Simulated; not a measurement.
# CH5NSi: composite energy at a relaxed geometry in Python

Aim: a composite energy at a relaxed geometry, for CH5NSi, run from a script.

All numbers are computed with an electronic-structure code through its Python package. The levels of theory stand in the script.

**1. The structure**

Bond lengths: C1–N2 1.234 Å, N2–Si3 1.709 Å, C1–H4 1.099 Å, C1–H5 1.116 Å, Si3–H6 1.491 Å, Si3–H7 1.526 Å, Si3–H8 1.481 Å. Angles: C1–N2–Si3 114.8°, N2–C1–H4 121.1°, N2–C1–H5 129.6°, H4–C1–H5 109.3°, N2–Si3–H6 109.6°, N2–Si3–H7 109.4°, N2–Si3–H8 111.7°, H6–Si3–H7 107.5°, H6–Si3–H8 111.3°, H7–Si3–H8 107.3°.

The script reads ch5nsi.xyz:

```xyz
8

C    -0.83720    0.48090   -1.01720
N    -0.60710   -0.59550   -0.45960
Si    0.59150   -0.53170    0.75740
H    -1.58340    0.55540   -1.82020
H    -0.41160    1.49200   -0.81500
H     0.17450    0.42600    1.82100
H     1.89410   -0.01140    0.15740
H     0.87130   -1.87280    1.32050
```

**2. Script**

Contents of run_composite.py:

```python
# -*- coding: utf-8 -*-
import itertools

import dft as az
from ase.data import atomic_numbers, covalent_radii
import numpy as np


def main():
    molecule = az.Crystal.molecule_from_extxyz("ch5nsi.xyz")

    model = (
        molecule.calculation()
        .basis(gaussian="def2-SVP")
        .functional("pbe0", dispersion="d4")
    )
    symbols = [site.symbol for site in molecule.cartesian_sites]
    start = np.array([site.position_ang for site in molecule.cartesian_sites], dtype=float)
    report = model.relax(force_tolerance=0.01, max_steps=100).run(threads=1).report
    end = np.array(report["positions_ang"])
    radius = [covalent_radii[atomic_numbers[s]] for s in symbols]
    span = lambda where, i, j: np.linalg.norm(where[i] - where[j])
    bonded = [(i, j) for i, j in itertools.combinations(range(len(symbols)), 2) if min(span(start, i, j), span(end, i, j)) < 1.2 * (radius[i] + radius[j])]
    print("pair        before    after (A)")
    for i, j in bonded:
        print(f"{symbols[i]}{i}-{symbols[j]}{j}".ljust(10), f"{span(start, i, j):8.4f} {span(end, i, j):8.4f}")

    minimum = az.Crystal.molecule()
    for symbol, place in zip(symbols, end):
        minimum = minimum.atom(symbol, place.tolist())
    at_minimum = minimum.calculation()
    level = lambda method, basis: at_minimum.basis(gaussian=basis).correlation(method).run(threads=1).report
    small, large, cluster = level("mp2", "cc-pVDZ"), level("mp2", "cc-pVTZ"), level("ccsd_t", "cc-pVDZ")
    corr = lambda each: (each["free_energy_ev"] - each["reference_energy_ev"]) / 27.211386246
    mp2_limit = (27 * corr(large) - 8 * corr(small)) / 19
    pieces = {"HF / cc-pVTZ": large["reference_energy_ev"] / 27.211386246, "MP2 correlation, DZ-TZ limit": mp2_limit, "CCSD(T) - MP2 / cc-pVDZ": corr(cluster) - corr(small)}
    for name, value in pieces.items():
        print(f"{name:32s} {value:14.6f} Ha")
    print(f"{'sum':32s} {sum(pieces.values()):14.6f} Ha")
    print("T1 diagnostic", round(cluster["correlation"]["coupled_cluster"]["t1_diagnostic"], 4))


if __name__ == "__main__":
    main()
```

**3. What the engine is handed**

The package turns the script's settings into the engine's input (first run):

```yaml
crystal:
  periodic: [false, false, false]
  atoms:
    - { symbol: C, position_ang: [-0.8372, 0.4809, -1.0172] }
    - { symbol: "N", position_ang: [-0.6071, -0.5955, -0.4596] }
    - { symbol: Si, position_ang: [0.5915, -0.5317, 0.7574] }
    - { symbol: H, position_ang: [-1.5834, 0.5554, -1.8202] }
    - { symbol: H, position_ang: [-0.4116, 1.492, -0.815] }
    - { symbol: H, position_ang: [0.1745, 0.426, 1.821] }
    - { symbol: H, position_ang: [1.8941, -0.0114, 0.1574] }
    - { symbol: H, position_ang: [0.8713, -1.8728, 1.3205] }
basis:
  gaussian:
    orbitals: def2-SVP
hamiltonian:
  xc: pbe0
  dispersion: d4
relax:
  f_tol: 0.01
  max_steps: 100
```

**4. Running it**

On the command line:

```sh
$ python run_composite.py
```

Log:

```text
pair        before    after (A)
C0-N1        1.2339   1.2613
C0-H3        1.0987   1.1067
C0-H4        1.1155   1.1129
N1-Si2       1.7093   1.7561
Si2-H5       1.4907   1.4909
Si2-H6       1.5256   1.5029
Si2-H7       1.4812   1.4908
HF / cc-pVTZ                        -384.193452 Ha
MP2 correlation, DZ-TZ limit          -0.528710 Ha
CCSD(T) - MP2 / cc-pVDZ               -0.054961 Ha
sum                                 -384.777122 Ha
T1 diagnostic 0.013
```

Run time: 28 s. Hardware: 1 thread of Arm Neoverse V2, shared host; peak memory 0.33 GiB.

**5. How the relaxation of run 0 went**

Relaxation path:

```csv
step,E - E(step 1) (eV),largest force component (eV/Å)
1,0.0000,2.1445
2,-0.1184,0.9969
3,-0.1277,1.0725
4,-0.1281,0.5406
5,-0.1747,0.3476
6,-0.1815,0.3488
7,-0.2117,0.2139
8,-0.2260,0.5937
9,-0.2596,0.1956
10,-0.2555,0.3013
11,-0.2653,0.0824
12,-0.2674,0.2377
13,-0.2682,0.0045
```

Step 1 is the start. Step 10 was tried and not accepted.

Before: Bond lengths: C1–N2 1.234 Å, N2–Si3 1.709 Å, C1–H4 1.099 Å, C1–H5 1.116 Å, Si3–H6 1.491 Å, Si3–H7 1.526 Å, Si3–H8 1.481 Å. Angles: C1–N2–Si3 114.8°, N2–C1–H4 121.1°, N2–C1–H5 129.6°, H4–C1–H5 109.3°, N2–Si3–H6 109.6°, N2–Si3–H7 109.4°, N2–Si3–H8 111.7°, H6–Si3–H7 107.5°, H6–Si3–H8 111.3°, H7–Si3–H8 107.3°.

After: Bond lengths: C1–N2 1.261 Å, N2–Si3 1.756 Å, C1–H4 1.107 Å, C1–H5 1.113 Å, Si3–H6 1.491 Å, Si3–H7 1.503 Å, Si3–H8 1.491 Å. Angles: C1–N2–Si3 125.1°, N2–C1–H4 120.5°, N2–C1–H5 124.7°, H4–C1–H5 114.8°, N2–Si3–H6 108.1°, N2–Si3–H7 112.6°, N2–Si3–H8 108.0°, H6–Si3–H7 109.4°, H6–Si3–H8 109.2°, H7–Si3–H8 109.5°.

Run 0 is this relaxation; the runs after it count from 1.

**6. What each run gave**

The 3 runs, in the order started:

```csv
run,basis,method,energy (eV),iterations in all,CPU time (s)
1,cc-pVDZ,mp2,-10463.9707,11,0.45
2,cc-pVTZ,mp2,-10467.7735,11,1.9
3,cc-pVDZ,ccsd_t,-10465.4663,17,1.6
```

**7. Results**

| quantity | value |
| --- | --- |
| T1 diagnostic | 0.013 |
| composite energy | -384.777122 Ha |
| runs compared | 3 |

What this shows: All 3 runs converged, in 11 to 17 cycles. A T1 diagnostic under about 0.02 supports a single-reference treatment, as here. Run 0: After 11 moves the largest shift is 0.920 Å, of atom 5 (H). Caveats:
- The sum leaves out core correlation, relativity, the Hartree-Fock basis error and zero-point energy; a DZ-TZ extrapolation is rough.
- Inner cores stay frozen, so this is valence correlation.
- For Al to Cl the sets with a tight d function, cc-pV(X+d)Z, are usual.
